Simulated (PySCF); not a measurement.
**How the method moves the HOMO and LUMO of 1,2-hexadiene**

Compound: 1,2-hexadiene, C6H10.
Cartesian coordinates in Å at the PBE0-D3(BJ)/def2-SVP level; atoms count from 1:
```xyz
16
C6H10 angstrom
C      3.286    0.176   -0.177
C      2.188   -0.066    0.492
C      1.085   -0.298    1.159
C     -0.247    0.340    0.879
C     -1.296   -0.663    0.399
C     -2.656   -0.029    0.156
H      3.983    0.962    0.134
H      3.548   -0.403   -1.070
H      1.123   -1.036    1.973
H     -0.612    0.827    1.802
H     -0.124    1.140    0.132
H     -0.931   -1.143   -0.524
H     -1.388   -1.474    1.143
H     -3.389   -0.769   -0.200
H     -3.059    0.421    1.078
H     -2.596    0.770   -0.600
```

Basis pcSseg-1 throughout (PySCF), one geometry. Geometry: PBE0-D3(BJ)/def2-SVP, one conformer, isolated molecule.

How do the orbital energies, the gap and the dipole change with the method?

```tsv
method	kind	HOMO (eV)	LUMO (eV)	gap (eV)	μ (D)	SCF cycles
B97-D	GGA	-6.00	-0.53	5.48	0.51	15
KT3	GGA	-6.08	-0.59	5.49	0.49	14
KT2	GGA	-6.08	-0.63	5.45	0.48	15
B97-2	global hybrid	-6.96	0.33	7.29	0.49	13
B3LYP	global hybrid	-6.99	0.15	7.13	0.47	14
PBE0	global hybrid	-7.21	0.38	7.59	0.48	14
mPW1PW91	global hybrid	-7.24	0.37	7.60	0.48	14
BHandHLYP	global hybrid	-8.22	1.46	9.68	0.46	12
CAM-B3LYP	range-separated hybrid	-8.53	1.51	10.04	0.45	12
wB97X-D	range-separated hybrid	-9.06	2.18	11.25	0.47	12
LC-wPBE	range-separated hybrid	-9.92	2.70	12.62	0.45	12
```

The HOMO spans 3.91 eV, from B97-D down to LC-wPBE, and the gap runs from 5.45 eV (KT2) to 12.62 eV (LC-wPBE). Over the methods B97-D (0 %), KT3 (0 %), KT2 (0 %), B97-2 (21 %), B3LYP (20 %), PBE0 (25 %), mPW1PW91 (25 %), BHandHLYP (50 %), a straight line through the gap against the share of exact exchange rises by 0.84 eV for each 10 % (correlation coefficient 1.000). The dipole ranges from 0.45 D (CAM-B3LYP) to 0.51 D (B97-D). This basis has no diffuse functions.

Time and hardware: 11 timed runs behind this (inputs of 16 atoms) needed 12 to 25 s of wall time each (median 16 s), on one thread (processor not recorded). For example: BHandHLYP/pcSseg-1 NMR shielding, 12 s; B3LYP/pcSseg-1 NMR shielding, 15 s; PBE0/pcSseg-1 NMR shielding, 15 s; CAM-B3LYP/pcSseg-1 NMR shielding, 17 s; B97-D/pcSseg-1 NMR shielding, 23 s; LC-wPBE/pcSseg-1 NMR shielding, 25 s. This isn't a like-for-like benchmark.
